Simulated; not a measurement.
Molecular dynamics of CHNS

input.yaml

```yaml
crystal:
  periodic: [false, false, false]
  atoms:
    - { symbol: "N", position_ang: [0.989469, -0.254314, 1.473592] }
    - { symbol: C, position_ang: [0.378563, -0.279676, 0.486315] }
    - { symbol: S, position_ang: [-0.494777, -0.419454, -0.957066] }
    - { symbol: H, position_ang: [-0.817756, 0.893045, -1.023141] }
magnetization:
  spin_polarized: true
basis:
  gaussian: { orbitals: def2-SVP }
hamiltonian:
  xc: pbe0
  dispersion: d4
md:
  timestep: 0.5
  n_steps: 166
  ensemble: nve
  temperature: 3000.0
  initial_velocities: maxwell_boltzmann
  seed: 812049
```

Run as:

```bash
$ dft run input.yaml --threads 1 --pin off --max-ram 2048MiB --backend cpu --events-out ev --progress --plain --runs-dir out
```

It starts from a relaxed structure.

Output, in part (step lines, the closing report, with atoms numbered from 0):

```
md step     0: t =     0.00 fs  T =  3000.0 K  F+E_penalty+E_count = -13365.48817501 eV  E_kin = 0.775560 eV  conserved = -13364.71261502 eV  (28 SCF iters)
[... lines left out ...]
Total energy: -13364.76260108 eV, -491.1459666281 hartree
Atom 0 at     0.956827    -0.231243     1.432237 Å, force     2.979169     0.170717     4.846140 eV/Å
Atom 1 at     0.393079    -0.377324     0.471369 Å, force    -2.594977     1.556296    -3.681587 eV/Å
Atom 2 at    -0.479498    -0.390227    -0.920840 Å, force    -1.431242    -1.561622    -2.776086 eV/Å
Atom 3 at    -1.023101     0.806412    -1.422566 Å, force     1.047051    -0.165392     1.611533 eV/Å
Dipole moment:    -0.387975     0.252529    -0.546280 e Å
```

The steps, from the saved trajectory:

| time (fs) | T (K) | potential energy less start (eV) | conserved less start (meV/atom) |
| --- | --- | --- | --- |
| 0.0 | 3000 | 0.000 | 0.00 |
| 2.5 | 2167 | 0.217 | 0.33 |
| 5.0 | 1179 | 0.473 | 0.49 |
| 7.5 | 900 | 0.544 | 0.21 |
| 10.0 | 260 | 0.711 | 0.55 |
| 12.5 | 805 | 0.569 | 0.37 |
| 15.0 | 1822 | 0.305 | 0.10 |
| 17.5 | 1867 | 0.295 | 0.42 |
| 20.0 | 2281 | 0.187 | 0.24 |
| 22.5 | 2176 | 0.213 | 0.02 |
| 25.0 | 887 | 0.548 | 0.57 |
| 27.5 | 626 | 0.615 | 0.36 |
| 30.0 | 805 | 0.569 | 0.38 |
| 32.5 | 1358 | 0.426 | 0.45 |
| 35.0 | 2416 | 0.152 | 0.15 |
| 37.5 | 2548 | 0.118 | 0.16 |
| 40.0 | 1673 | 0.345 | 0.39 |
| 42.5 | 952 | 0.531 | 0.39 |
| 45.0 | 617 | 0.618 | 0.43 |
| 47.5 | 768 | 0.579 | 0.48 |
| 50.0 | 1744 | 0.326 | 0.31 |
| 52.5 | 2448 | 0.143 | 0.05 |
| 55.0 | 1973 | 0.267 | 0.42 |
| 57.5 | 1878 | 0.291 | 0.20 |
| 60.0 | 1266 | 0.449 | 0.14 |
| 62.5 | 183 | 0.731 | 0.73 |
| 65.0 | 777 | 0.575 | 0.16 |
| 67.5 | 1118 | 0.488 | 0.40 |
| 70.0 | 1850 | 0.299 | 0.41 |
| 72.5 | 2908 | 0.024 | -0.04 |
| 75.0 | 2311 | 0.180 | 0.36 |
| 77.5 | 1432 | 0.407 | 0.34 |
| 80.0 | 625 | 0.615 | 0.36 |
| 82.5 | 135 | 0.743 | 0.61 |

All steps were run. The conserved energy stayed within 0.73 meV per atom of its start (net change 0.61 meV per atom), so the integration is sound. The temperature averaged 0.46 of the 3000 K drawn at the start: a run that starts near a minimum puts about half its kinetic energy into the potential. A run of 0.083 ps of so small a system gives no equilibrium averages.

The same pairs are bonded in the first frame and the last. Pairs count as bonded within 1.25 times the sum of covalent radii (0.12 Å more for H–H).

Last frame:

```xyz
4
Properties=species:S:1:pos:R:3
N 0.957 -0.231 1.432
C 0.393 -0.377 0.471
S -0.479 -0.390 -0.921
H -1.023 0.806 -1.423
```

Time of the run: 4.9 min on 1 CPU thread of a shared host.
